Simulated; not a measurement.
## Molecular dynamics of CH6NSi

Input:

```yaml
crystal:
  periodic: [false, false, false]
  atoms:
    - { symbol: C, position_ang: [-0.709155, 1.070401, -0.696285] }
    - { symbol: "N", position_ang: [-0.863604, 0.069067, 0.426857] }
    - { symbol: Si, position_ang: [0.742323, -0.785506, 0.783637] }
    - { symbol: H, position_ang: [0.011109, 1.849616, -0.317101] }
    - { symbol: H, position_ang: [-1.73031, 1.507033, -0.936842] }
    - { symbol: H, position_ang: [-0.26524, 0.545847, -1.561972] }
    - { symbol: H, position_ang: [0.654864, -1.994732, -0.022586] }
    - { symbol: H, position_ang: [0.966223, -1.231369, 2.168305] }
    - { symbol: H, position_ang: [2.124381, -0.246269, 0.597832] }
magnetization:
  spin_polarized: true
  initial_magnetization: 1
basis:
  gaussian: { orbitals: STO-3G }
hamiltonian:
  xc: pbe
  dispersion: d4
md:
  timestep: 0.25
  n_steps: 266
  ensemble: nvt_langevin
  temperature: 1500.0
  initial_velocities: maxwell_boltzmann
  seed: 77850
  friction: 1.0
```

Run as:

```bash
$ dft run input.yaml --threads 1 --pin off --max-ram 2048MiB --backend cpu --events-out ev --progress --plain --runs-dir out
```

It goes on from the last frame of an earlier run, with new velocities.

Output, in part (step lines, the closing report, with atoms numbered from 0):

```
md step     0: t =     0.00 fs  T =  1333.3 K  F+E_penalty+E_count = -10368.77767664 eV  E_kin = 1.551120 eV  (24 SCF iters)
md step     1: t =     0.25 fs  T =  1418.2 K  F+E_penalty+E_count = -10368.76975164 eV  E_kin = 1.649867 eV  (27 SCF iters)
md step     2: t =     0.50 fs  T =  1797.1 K  F+E_penalty+E_count = -10368.72310177 eV  E_kin = 2.090626 eV  (27 SCF iters)
md step     3: t =     0.75 fs  T =  1496.4 K  F+E_penalty+E_count = -10368.64855057 eV  E_kin = 1.740871 eV  (27 SCF iters)
md step     4: t =     1.00 fs  T =  1081.1 K  F+E_penalty+E_count = -10368.58277692 eV  E_kin = 1.257745 eV  (27 SCF iters)
md step     5: t =     1.25 fs  T =  1207.8 K  F+E_penalty+E_count = -10368.54872112 eV  E_kin = 1.405072 eV  (22 SCF iters)
md step     6: t =     1.50 fs  T =  1251.6 K  F+E_penalty+E_count = -10368.52592353 eV  E_kin = 1.456090 eV  (23 SCF iters)
md step     7: t =     1.75 fs  T =  1320.0 K  F+E_penalty+E_count = -10368.50436527 eV  E_kin = 1.535628 eV  (22 SCF iters)
[... lines left out ...]
Total energy: -10367.87430498 eV, -381.0123531104 hartree
Atom 0 at    -0.548006     1.194600    -0.878451 Å, force    -3.068580    -1.550430     1.242768 eV/Å
Atom 1 at    -0.870451     0.132106     0.398653 Å, force    -0.310334     1.114700    -1.976647 eV/Å
Atom 2 at     0.704468    -0.868544     0.753213 Å, force     2.663911     0.756981    -4.577111 eV/Å
Atom 3 at     0.008849     1.969041    -0.343953 Å, force     0.963534     0.493184    -0.540473 eV/Å
Atom 4 at    -1.495496     1.688535    -1.375802 Å, force     1.193198    -1.017682     1.734547 eV/Å
Atom 5 at    -0.123323     0.646685    -1.726704 Å, force     1.291498     0.059692    -0.093682 eV/Å
Atom 6 at     0.851977    -2.339479     0.296200 Å, force    -0.721034     1.538301     0.810361 eV/Å
Atom 7 at     0.967815    -0.609169     2.093641 Å, force     0.189504    -0.159587     1.943431 eV/Å
Atom 8 at     1.954966    -0.170265    -0.040264 Å, force    -2.201696    -1.235159     1.456805 eV/Å
Dipole moment:     0.143484    -0.042805    -0.109969 e Å
```

The steps, from the saved trajectory:

```
time (fs)  T (K)  potential energy less start (eV)
      0.0   1333                             0.000
      2.0   1426                             0.277
      4.0   2366                             0.088
      6.0   2097                             0.269
      8.0   1504                             0.374
     10.0   1308                             0.402
     12.0   1339                             0.478
     14.0   2221                             0.660
     16.0   1026                             0.685
     18.0   1000                             0.389
     20.0   1960                             0.506
     22.0   1125                             0.314
     24.0   1805                             0.238
     26.0   1565                             0.357
     28.0    904                             0.463
     30.0    991                             0.247
     32.0   1585                             0.499
     34.0   1207                             0.648
     36.0   1843                             0.617
     38.0   1274                             0.349
     40.0   1147                             0.487
     42.0   2006                             0.520
     44.0   1969                             0.384
     46.0   1555                             0.699
     48.0   1508                             0.608
     50.0   1391                             0.762
     52.0   1239                             0.760
     54.0   1740                             0.523
     56.0   1028                             0.454
     58.0   1122                             0.472
     60.0   1106                             0.546
     62.0   1958                             0.713
     64.0   1230                             0.850
     66.0   1377                             0.946
```

The run went to its last step. A run of 0.067 ps of so small a system gives no equilibrium averages. The friction is so strong that the motion is overdamped, so the time scale means little. Limits of this set-up: minimal basis.

The same pairs are bonded in the first frame and the last. Pairs count as bonded within 1.25 times the sum of covalent radii (0.12 Å more for H–H).

Last frame:

```xyz
9
Properties=species:S:1:pos:R:3
C -0.548 1.195 -0.878
N -0.871 0.132 0.399
Si 0.705 -0.869 0.753
H 0.009 1.969 -0.344
H -1.496 1.688 -1.376
H -0.123 0.647 -1.727
H 0.852 -2.340 0.296
H 0.968 -0.609 2.094
H 1.955 -0.170 -0.040
```

Run time: 5.2 min on 1 thread of Intel(R) Xeon(R) 6975P-C (Granite Rapids), with other jobs on the host, peak memory 0.11 GiB.
